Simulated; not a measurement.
# C2HSi+ (singlet): from Hartree-Fock to the top rungs, cc-pVDZ

The task here is to estimate one member of a computed series from the others.

The runs use an electronic-structure code, Gaussian basis; cc-pVDZ, core rule «outside noble gas», up to 7 orbitals frozen.

The runs, in order: UHF; CCSD(T) on RHF; CCSD(T) on UHF; BCCD(T) on RHF; CISD; CCSDT(Q) on RHF; CCSDT(Q) on UHF; CASSCF and MRCISD+Q, 8 electrons in 8 orbitals; CASSCF and NEVPT2, 8 electrons in 8 orbitals.

17 further runs of the same task are left out: 6 that didn't finish, 11 set aside as unsound or not needed. Runs told in other sessions of the task aren't counted.

## What is computed

The geometry is a PBE0/def2-TZVP stationary point (not a proven minimum) of the parent state, kept for this charge and spin.

4 atoms, charge 1, spin multiplicity 1.

Atoms are counted from 1 here; the program's logs count them from 0.

Bond lengths: C1–Si2 1.809 Å, Si2–C3 1.662 Å, C3–H4 1.076 Å. Angles: C1–Si2–C3 147.7°, Si2–C3–H4 159.6°.

The first run:

File in.yaml:

```yaml
crystal:
  periodic: [false, false, false]
  atoms:
    - {symbol: C, position_ang: [-0.012455, -0.277117, 1.755797]}
    - {symbol: Si, position_ang: [-0.004451, 0.227208, 0.018184]}
    - {symbol: C, position_ang: [0.039031, -0.233056, -1.577710]}
    - {symbol: H, position_ang: [-0.192654, -0.251725, -2.628772]}
basis:
  gaussian: {orbitals: cc-pVDZ}
total_charge: 1
magnetization: {spin_polarized: true, initial_magnetization: 0}
hamiltonian: {xc: hf}
output: {orbitals: {seedname: orbitals}}
```

On the command line:

```
$ dft run in.yaml --threads 1 --pin off --events-out ev --progress --plain --max-ram 2393MiB
```

Among the steps run: UHF; CCSD(T) on RHF; CCSD(T) on UHF; BCCD(T) on RHF; CISD; CCSDT(Q) on RHF; CCSDT(Q) on UHF; CASSCF and MRCISD+Q, 8 electrons in 8 orbitals; CASSCF and NEVPT2, 8 electrons in 8 orbitals.

One of the session's tables, all rows but one given; the rest of the session is left out.

```
           method  from RCCSDT(Q) (kcal/mol)
              UHF                    +195.86
             RMP2                          ?
             UMP2                     +67.64
             CISD                     +78.76
            RCCSD                     +38.61
            UCCSD                     +25.63
         RCCSD(T)                      +8.40
         UCCSD(T)                     +15.42
          BCCD(T)                      +8.02
           RCCSDT                      +9.54
           UCCSDT                      +8.72
        RCCSDT(Q)                          0
        UCCSDT(Q)                      +4.46
  CASSCF frontier                    +159.95
  NEVPT2 frontier                     +35.93
  MRCISD frontier                     +22.32
MRCISD+Q frontier                      +7.32
```

**Question.** Estimate the row for RMP2.

**Answer.** from RCCSDT(Q) (kcal/mol): +45.51. In the column «from RCCSDT(Q) (kcal/mol)» it lies between RCCSD (+38.61) and UMP2 (+67.64).

Left out of the table: RHF (another determinant or state than the rows shown).

To keep in mind: The determinant of CCSD(T) (⟨S²⟩ 2.21) is far from a pure spin state, so its energy mixes those of several spin states; high orders of coupled cluster remove much of that, low ones don't. The report flags that the cluster equations may have other roots. The determinant of CCSDT(Q) (⟨S²⟩ 2.21) is far from a pure spin state, so its energy mixes those of several spin states; high orders of coupled cluster remove much of that, low ones don't. The program flags RCCSD(T), UCCSD(T), BCCD(T), RCCSDT(Q) as in doubt, so the zero of the table is itself unsure. Warnings: restricted reference is unstable; spin contamination; coupled cluster took another determinant than the lowest; large T1 diagnostic. Restricted and unrestricted rows rest on different reference determinants; a gap between their highest levels can come from leftover correlation error, from unlike frozen cores or from another state. Warnings in the runs' records: large orbital response.

Timing: 9 timed runs behind this (inputs of 4 atoms) took 2.6 s to 4.2 min of wall time each (median 11 s), on one thread of Arm Neoverse V1. Of these: BCCD(T)/cc-pVDZ, 9.5 s; CCSD(T)/cc-pVDZ (2 runs), 11 to 27 s each; CCSDT(Q)/cc-pVDZ (2 runs), 47 s to 4.2 min each. The times give a sense of scale, and aren't a controlled comparison. The hosts were shared, so the times are rough. The program was a development build.
